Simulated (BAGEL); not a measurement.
# PBE0/def2-SVPD (density fitting with qzvpp-jkfit) run of C2HNO2 (SMILES N#COC=O)

Aim: the energy change on altering one bond length of C2HNO2 at PBE0/def2-SVPD (density fitting with qzvpp-jkfit), from 2 runs. 

The calculation is run with BAGEL 1.2.2.

5 further runs of the same task are left out: 3 that didn't finish, 2 set aside as unsound or not needed.

### Step 1. The structure to begin with

C2HNO2 has 6 atoms, charge 0, and is taken as a singlet. As SMILES, `N#COC=O`. Geometry: relaxed at PBE0-D4/def2-TZVP. This is one conformer, not always the lowest.

Bond lengths: N1–C2 1.151 Å, C2–O3 1.297 Å, O3–C4 1.398 Å, C4–O5 1.175 Å, C4–H6 1.094 Å. Angles: N1–C2–O3 176.6°, C2–O3–C4 117.2°, O3–C4–O5 124.4°, O3–C4–H6 106.8°, O5–C4–H6 128.9°.

### Step 2. A single-point energy at PBE0/def2-SVPD (density fitting with qzvpp-jkfit)

File input.json:

```json
{ "bagel" : [

{
  "title" : "molecule",
  "basis" : "def2-svpd.json",
  "df_basis" : "qzvpp-jkfit",
  "angstrom" : true,
  "geometry" : [
    { "atom" : "N", "xyz" : [    1.545600,   -1.763300,    0.432200 ] },
    { "atom" : "C", "xyz" : [    0.730800,   -0.958500,    0.543500 ] },
    { "atom" : "O", "xyz" : [   -0.194500,   -0.071300,    0.743900 ] },
    { "atom" : "C", "xyz" : [   -0.574200,    0.714000,   -0.348400 ] },
    { "atom" : "O", "xyz" : [   -0.111800,    0.620700,   -1.424900 ] },
    { "atom" : "H", "xyz" : [   -1.353800,    1.394500,    0.007500 ] }
  ]
},
{
  "title" : "ks",
  "xc_func" : "pbe0"
},
{
  "title" : "print",
  "file" : "orbitals.molden",
  "orbitals" : true
}

]}
```

The basis set def2-SVPD is read from a file made from the Basis Set Exchange's data (not shown).

On the command line:

```sh
$ BAGEL_NUM_THREADS=1 BAGEL input.json > input.out
```

Standard output:

```text
* using 1 threads per process

  ===============================================================
  ===============================================================

  *** Geometry ***

  { "atom" : "N", "xyz" : [      2.920761,     -3.332154,      0.816740 ] },
  { "atom" : "C", "xyz" : [      1.381012,     -1.811302,      1.027066 ] },
  { "atom" : "O", "xyz" : [     -0.367552,     -0.134737,      1.405767 ] },
  { "atom" : "C", "xyz" : [     -1.085081,      1.349264,     -0.658381 ] },
  { "atom" : "O", "xyz" : [     -0.211271,      1.172953,     -2.692671 ] },
  { "atom" : "H", "xyz" : [     -2.558311,      2.635223,      0.014173 ] },

  Number of auxiliary basis functions:      399

  Since a DF basis is specified, we compute 2- and 3-index integrals:
    o Being stored without compression. Storage requirement is 0.041 GB

  Number of basis functions:      114
  Number of electrons      :       36

    * METHOD: MOLECULE                             0.18

  *** Kohn-Sham DFT ***

    * Removing 10474 points whose weight is below 1.00e-10
    * Grid points: 78962

  === Nuclear Repulsion ===
   147.6367292899

       - DIIS with orbital gradients will be used.

  === KS iteration (pbe0 / def2-svpd.json) ===
      0       -246.41589343          0.11374270           0.34
      1       -181.05512538          0.20047199           0.32
      2       -231.83160099          0.13425101           0.36
      3       -249.70124623          0.18863167           0.35
      4       -278.90590726          0.07767707           0.32
      5       -263.47699327          0.11845310           0.36
      6       -266.05527960          0.11543381           0.36
      7       -265.47394610          0.11503868           0.32
      8       -260.69501994          0.14103703           0.36
      9       -281.09784544          0.02345831           0.36
     10       -280.81702393          0.03196503           0.31
     11       -281.39726897          0.01007724           0.36
     12       -281.43838059          0.00545048           0.36
     13       -281.45410348          0.00184760           0.32
     14       -281.45561636          0.00101643           0.35
     15       -281.45614897          0.00015494           0.36
     16       -281.45615535          0.00011727           0.32
     17       -281.45616181          0.00004178           0.33
     18       -281.45616256          0.00001739           0.36
     19       -281.45616258          0.00001499           0.35
     20       -281.45616270          0.00000475           0.32
     21       -281.45616270          0.00000488           0.36
     22       -281.45616271          0.00000038           0.35
     23       -281.45616271          0.00000031           0.31
     24       -281.45616271          0.00000015           0.36
     25       -281.45616271          0.00000006           0.36
     26       -281.45616271          0.00000002           0.31
     27       -281.45616271          0.00000002           0.36
     28       -281.45616271          0.00000001           0.36
    * SCF iteration converged.

    * Permanent dipole moment:
           (    1.218710,    -1.105942,    -0.438960) a.u.

    * METHOD: KS                                  10.31

    * METHOD: PRINT                                0.02

  ===============================================================
```

Wall time 11 s (1 thread of Arm Neoverse V2, shared host); peak memory 0.42 GiB.

### Step 3. The distorted shape

File job.json:

```json
{ "bagel" : [

{
  "title" : "molecule",
  "basis" : "def2-svpd.json",
  "df_basis" : "qzvpp-jkfit",
  "angstrom" : true,
  "geometry" : [
    { "atom" : "N", "xyz" : [    2.523343,   -2.729043,    0.298642 ] },
    { "atom" : "C", "xyz" : [    0.730800,   -0.958500,    0.543500 ] },
    { "atom" : "O", "xyz" : [   -0.194500,   -0.071300,    0.743900 ] },
    { "atom" : "C", "xyz" : [   -0.574200,    0.714000,   -0.348400 ] },
    { "atom" : "O", "xyz" : [   -0.111800,    0.620700,   -1.424900 ] },
    { "atom" : "H", "xyz" : [   -1.353800,    1.394500,    0.007500 ] }
  ]
},
{
  "title" : "ks",
  "xc_func" : "pbe0"
},
{
  "title" : "print",
  "file" : "orbitals.molden",
  "orbitals" : true
}

]}
```

The basis set def2-SVPD is read from a file made from the Basis Set Exchange's data (not shown).

On the command line:

```sh
$ BAGEL_NUM_THREADS=1 BAGEL job.json > job.out
```

Standard output:

```text
* using 1 threads per process

  ===============================================================
  ===============================================================

  *** Geometry ***

  { "atom" : "N", "xyz" : [      4.768427,     -5.157144,      0.564352 ] },
  { "atom" : "C", "xyz" : [      1.381012,     -1.811302,      1.027066 ] },
  { "atom" : "O", "xyz" : [     -0.367552,     -0.134737,      1.405767 ] },
  { "atom" : "C", "xyz" : [     -1.085081,      1.349264,     -0.658381 ] },
  { "atom" : "O", "xyz" : [     -0.211271,      1.172953,     -2.692671 ] },
  { "atom" : "H", "xyz" : [     -2.558311,      2.635223,      0.014173 ] },

  Number of auxiliary basis functions:      399

  Since a DF basis is specified, we compute 2- and 3-index integrals:
    o Being stored without compression. Storage requirement is 0.041 GB

  Number of basis functions:      114
  Number of electrons      :       36

    * METHOD: MOLECULE                             0.18

  *** Kohn-Sham DFT ***

    * Removing 9279 points whose weight is below 1.00e-10
    * Grid points: 80157

  === Nuclear Repulsion ===
   128.4987266207

       - DIIS with orbital gradients will be used.

  === KS iteration (pbe0 / def2-svpd.json) ===
      0       -236.13991342          0.11434715           0.37
      1       -147.51754304          0.19461670           0.36
      2       -180.63035322          0.15472878           0.31
      3       -251.10482967          0.15679453           0.36
      4       -261.08432389          0.15447355           0.36
      5       -276.03909788          0.05008459           0.32
      6       -270.79458195          0.04561202           0.34
      7       -275.83611387          0.05473224           0.36
      8       -276.89941714          0.04277789           0.34
      9       -277.60751685          0.03995489           0.33
     10       -277.88682683          0.04170833           0.37
     11       -279.47333662          0.03845304           0.37
     12       -269.62621964          0.05392812           0.31
     13       -279.31365241          0.04264177           0.36
     14       -279.54747231          0.04070809           0.37
     15       -279.06125489          0.04515508           0.33
     16       -278.97775111          0.04531144           0.37
     17       -277.34070955          0.04910049           0.37
     18       -276.98931401          0.04015860           0.32
     19       -277.51732933          0.04479621           0.37
     20       -280.05141632          0.03363124           0.37
     21       -277.32907573          0.04596769           0.32
     22       -278.54545252          0.04820382           0.37
     23       -280.21639759          0.02716082           0.37
     24       -270.42320465          0.05203318           0.33
     25       -280.48511228          0.02134170           0.35
     26       -280.47292914          0.02115574           0.37
     27       -280.55208226          0.01898054           0.34
     28       -280.45310852          0.02192959           0.33
     29       -280.74910518          0.01344594           0.37
     30       -277.19860554          0.03788739           0.36
     31       -280.82295948          0.01118923           0.32
     32       -280.97078896          0.00730171           0.36
     33       -280.78380620          0.01302979           0.37
     34       -280.81649467          0.01254048           0.33
     35       -280.74081070          0.01443249           0.37
     36       -278.79738133          0.04529098           0.36
     37       -281.01237534          0.00104508           0.32
     38       -281.01342750          0.00070967           0.37
     39       -281.01377348          0.00043174           0.37
     40       -281.01391123          0.00033712           0.32
     41       -281.01390282          0.00047112           0.37
     42       -281.01401578          0.00021609           0.37
     43       -281.01419101          0.00020489           0.32
     44       -281.01440087          0.00010300           0.37
     45       -281.01442494          0.00007157           0.36
     46       -281.01442850          0.00003196           0.32
     47       -281.01441362          0.00013342           0.35
     48       -281.01442919          0.00000454           0.37
     49       -281.01442933          0.00000358           0.34
     50       -281.01442939          0.00000234           0.33
     51       -281.01442947          0.00000156           0.36
     52       -281.01442949          0.00000071           0.36
     53       -281.01442950          0.00000047           0.33
     54       -281.01442950          0.00000049           0.32
     55       -281.01442950          0.00000088           0.34
     56       -281.01442950          0.00000031           0.37
     57       -281.01442951          0.00000017           0.36
     58       -281.01442951          0.00000009           0.32
     59       -281.01442951          0.00000012           0.37
     60       -281.01442951          0.00000004           0.36
     61       -281.01442951          0.00000007           0.33
     62       -281.01442951          0.00000001           0.37
     63       -281.01442951          0.00000002           0.36
     64       -281.01442951          0.00000001           0.33
    * SCF iteration converged.

    * Permanent dipole moment:
           (    1.636614,    -1.564445,    -0.368304) a.u.

    * METHOD: KS                                  23.09

    * METHOD: PRINT                                0.02

  ===============================================================
```

It took 24 s on 1 thread of Arm Neoverse V2, shared host; peak memory 0.43 GiB.

### Step 4. Results

At PBE0/def2-SVPD (density fitting with qzvpp-jkfit):

| quantity | value |
| --- | --- |
| first shape: total energy | -281.45616 Eh |
| first shape: dipole moment | 4.33 D |
| first shape: HOMO energy | -9.62 eV |
| first shape: LUMO energy | -1.86 eV |
| first shape: HOMO–LUMO gap | 7.77 eV |
| distorted shape: total energy | -281.01443 Eh |
| distorted shape: dipole moment | 5.83 D |
| distorted shape: HOMO energy | -6.07 eV |
| distorted shape: LUMO energy | -4.03 eV |
| distorted shape: HOMO–LUMO gap | 2.04 eV |
| energy change with the N1–C2 bond stretched from 1.151 to 2.531 Å | 12.020 eV |

What this shows: One bond (distorted shape) is far stretched, which a spin-restricted single reference describes badly; a broken-symmetry solution may lie lower. With the N1–C2 bond stretched from 1.151 to 2.531 Å the energy rises by 12.02 eV (277 kcal/mol). The first shape isn't relaxed at this level, so the change isn't measured from a minimum. A restricted reference can't describe the breaking bond well at this length.
